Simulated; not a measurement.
A run for the program: R-B2PLYP/def2-TZVPPD on CH3F (SMILES CF). Files ending in .json are basis or fitting sets from the Basis Set Exchange.

Input:
```yaml
crystal:
  periodic: [false, false, false]
  atoms:
    - {symbol: C, position_ang: [-0.54141864, -0.18690799, -0.15051109]}
    - {symbol: F, position_ang: [-0.44071388, 1.03880306, 0.51341912]}
    - {symbol: H, position_ang: [-0.57961257, -0.98034120, 0.59481929]}
    - {symbol: H, position_ang: [-1.45219744, -0.17877317, -0.74912557]}
    - {symbol: H, position_ang: [0.33353868, -0.30306221, -0.79000988]}
basis:
  gaussian:
    orbitals: def2-TZVPPD.json
hamiltonian:
  xc: {name: B2PLYP}
magnetization: {spin_polarized: false}
correlation: {electrons: outside_noble_gas}
scf: {lower_state_search: off}
```

It printed:

```
WARN dft: RAYON_NUM_THREADS=1 ignored (pool sized by the plan → 1); use --threads N
Functional definition: B2PLYP
these checks for a lower state are left out or cut short: stability, starts, cluster_reference, orbital_swaps, neighbouring_geometries, increment
integrals: 0.09 GiB planned
753 factors; integrals over basis functions are off by at most 8.2e-4 eV
mean field: 0.38 GiB planned
mean field evaluation 1: about -3796.7523 eV, gradient 2.5e1 eV
mean field evaluation 2: about -3796.7520 eV, gradient 2.5e1 eV
mean field evaluation 4: about -3797.9375 eV, gradient 3.1e0 eV
mean field evaluation 8: about -3797.9510 eV, gradient 8.4e-3 eV
mean field -3797.95101958 eV, -139.5721256260 hartree, gradient 3.7e-6 eV, S^2 0.000000; 0 other end points of the search recorded, 0 dependent functions left out
2 core orbitals not correlated
reference -3797.95114544 eV, -139.5721302510 hartree; 7, 7 occupied and 119, 119 virtual orbitals, 753 factors
second order -14.08831422 eV of doubles, -0.00000000 eV of singles
Total energy: -3801.75499027 eV, -139.7119189705 hartree
Checks for a lower state left out: stability, starts, cluster_reference, orbital_swaps, neighbouring_geometries, increment
```

The calculation finished and met its thresholds.

Cost: about 1.0 core-seconds (a rough figure).
